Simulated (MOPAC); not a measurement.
# C2H6N− (SMILES C[N-]C): PM6-ORG

Wanted: a geometry optimisation of C2H6N−. 

The results are computed with MOPAC 23.2.5.

3 further runs of the same task are left out: 1 that didn't finish, 2 set aside as unsound or not needed.

### 1 The system as given

The species is C2H6N− (9 atoms), meant as a singlet with charge -1. SMILES: `C[N-]C`. All atoms were displaced at random from a relaxed shape. The run starts from this shape.

Bond lengths: C1–N2 1.392 Å, N2–C3 1.394 Å, C1–H4 1.131 Å, C1–H5 1.100 Å, C1–H6 1.138 Å, C3–H7 1.153 Å, C3–H8 1.100 Å, C3–H9 1.120 Å. Some angles: C1–N2–C3 108.6°, N2–C1–H4 115.5°, N2–C1–H5 112.6°, N2–C1–H6 115.9°, N2–C3–H7 113.2°, N2–C3–H8 111.7°, N2–C3–H9 116.6°, H4–C1–H5 104.5°, H4–C1–H6 101.6°, H5–C1–H6 105.3°.

### 2 A geometry optimisation at PM6-ORG

The input, calc.mop:

```
PM6-ORG EF GNORM=0.01 MULLIK DISP CHARGE=-1 CYCLES=300 GRADIENTS THREADS=1 AUX(PRECISION=6)
C2H6N optimise

C     -0.210168     0.807057    -0.768566
N      0.466761    -0.404701    -0.661982
C      0.327754    -0.879141     0.640913
H     -1.323792     0.762126    -0.576735
H     -0.121200     1.255382    -1.769194
H      0.114090     1.622075    -0.043380
H     -0.768178    -1.083702     0.935393
H      0.836950    -1.844016     0.779385
H      0.690531    -0.206483     1.460297
```

Started as:

```console
$ mopac calc.mop
```

calc.out:

```text
MOPAC v23.2.5
PM6-ORG CALCULATION RESULTS
[...]
 *  GNORM      - EXIT WHEN GRADIENT NORM DROPS BELOW 0.010
[...]
           Empirical Formula: C2 H6 N  =     9 atoms
      MOLECULAR POINT GROUP   :   C2v
[...]
 CYCLE:     1 TIME:   0.008 TIME LEFT:  2.00D  GRAD.:   122.919 HEAT:  20.82643
[...]
 CYCLE:    43 TIME:   0.000 TIME LEFT:  2.00D  GRAD.:     0.016 HEAT:  16.01408
[...]
     SCF FIELD WAS ACHIEVED
[...]
                              SUM =         16.01408 KCAL/MOL = FINAL HEAT OF FORMATION
          TOTAL ENERGY            =       -505.39400 EV
          ELECTRONIC ENERGY       =      -1527.06900 EV
          CORE-CORE REPULSION     =       1021.67501 EV
          COSMO AREA              =         89.39 SQUARE ANGSTROMS
          COSMO VOLUME            =         71.72 CUBIC ANGSTROMS
          GRADIENT NORM           =          0.01639          =       0.00546 PER ATOM
          IONIZATION POTENTIAL    =          0.746932 EV
          HOMO LUMO ENERGIES (EV) =         -0.747 10.637
          NO. OF FILLED LEVELS    =         10
          MOLECULAR WEIGHT        =         44.0761         POINT GROUP:  C2v
[...]
                             CARTESIAN COORDINATES
   1    C       -0.236003355     0.860200736    -0.788339195
   2    N        0.472253245    -0.393942795    -0.654962686
   3    C        0.317589548    -0.919794421     0.683613848
   4    H       -1.334569992     0.818168755    -0.628949775
   5    H       -0.099331410     1.232060674    -1.819066521
   6    H        0.104196881     1.684170598    -0.125454622
   7    H       -0.722370667    -1.150256153     0.998861827
   8    H        0.867080116    -1.875260491     0.750685459
   9    H        0.717195984    -0.286723995     1.504374543
           Empirical Formula: C2 H6 N  =     9 atoms
      MOLECULAR POINT GROUP   :   C2v
[...]
              NET ATOMIC CHARGES AND DIPOLE CONTRIBUTIONS
  ATOM NO.   TYPE          CHARGE      No. of ELECS.   s-Pop       p-Pop
    1          C           0.046691        3.9533     0.98185     2.97146
    2          N          -0.904249        5.9042     1.88143     4.02282
    3          C           0.046702        3.9533     0.98184     2.97145
    4          H          -0.042918        1.0429     1.04292
    5          H          -0.008708        1.0087     1.00871
    6          H          -0.042939        1.0429     1.04294
    7          H          -0.042916        1.0429     1.04292
    8          H          -0.008716        1.0087     1.00872
    9          H          -0.042946        1.0429     1.04295
 DIPOLE           X         Y         Z       TOTAL
 POINT-CHG.    -1.034     0.872     1.443     1.978
 HYBRID        -0.551     0.465     0.769     1.054
 SUM           -1.585     1.337     2.212     3.032
[...]
 * JOB ENDED NORMALLY *
[...]
```

It took 0.16 s on 1 thread of AMD EPYC 7R43 (Zen 3), shared host.

Step by step:

```tsv
step	energy from the first frame kept (eV)	largest force (eV/Å)
0	0.0000	3.0950
2	-0.1048	2.0338
4	-0.1783	0.6910
6	-0.1902	0.6257
8	-0.1989	0.1651
10	-0.2055	0.1249
12	-0.2082	0.0865
14	-0.2086	0.0297
16	-0.2087	0.0048
18	-0.2087	0.0041
20	-0.2087	0.0022
22	-0.2087	0.0066
24	-0.2087	0.0047
26	-0.2087	0.0092
28	-0.2087	0.0006
30	-0.2087	0.0006
32	-0.2087	0.0009
34	-0.2086	0.0057
36	-0.2087	0.0010
38	-0.2087	0.0008
40	-0.2087	0.0005
42	-0.2087	0.0004
```

After the run. Bond lengths: C1–N2 1.446 Å, N2–C3 1.446 Å, C1–H4 1.111 Å, C1–H5 1.104 Å, C1–H6 1.111 Å, C3–H7 1.111 Å, C3–H8 1.104 Å, C3–H9 1.111 Å. Some angles: C1–N2–C3 110.4°, N2–C1–H4 116.0°, N2–C1–H5 108.5°, N2–C1–H6 116.0°, N2–C3–H7 116.0°, N2–C3–H8 108.5°, N2–C3–H9 116.0°, H4–C1–H5 105.6°, H4–C1–H6 104.2°, H5–C1–H6 105.6°.

### 3 Summary of results

At PM6-ORG:

```
               quantity          value
total energy at the end   -18.57289 Eh
            HOMO energy       -0.75 eV
            LUMO energy       10.64 eV
          HOMO–LUMO gap       11.38 eV
      dispersion energy  -53.17 kJ/mol
      heat of formation  16.0 kcal/mol
```

**Reading.** At the final geometry: Bond lengths: C1–N2 1.446 Å, N2–C3 1.446 Å, C1–H4 1.111 Å, C1–H5 1.104 Å, C1–H6 1.111 Å, C3–H7 1.111 Å, C3–H8 1.104 Å, C3–H9 1.111 Å. Some angles: C1–N2–C3 110.4°, N2–C1–H4 116.0°, N2–C1–H5 108.5°, N2–C1–H6 116.0°, N2–C3–H7 116.0°, N2–C3–H8 108.5°, N2–C3–H9 116.0°, H4–C1–H5 105.6°, H4–C1–H6 104.2°, H5–C1–H6 105.6°. The optimisation took 42 steps and changed the energy by -0.209 eV. Mulliken charges run from -0.96 on N2 to +0.08 on C3.
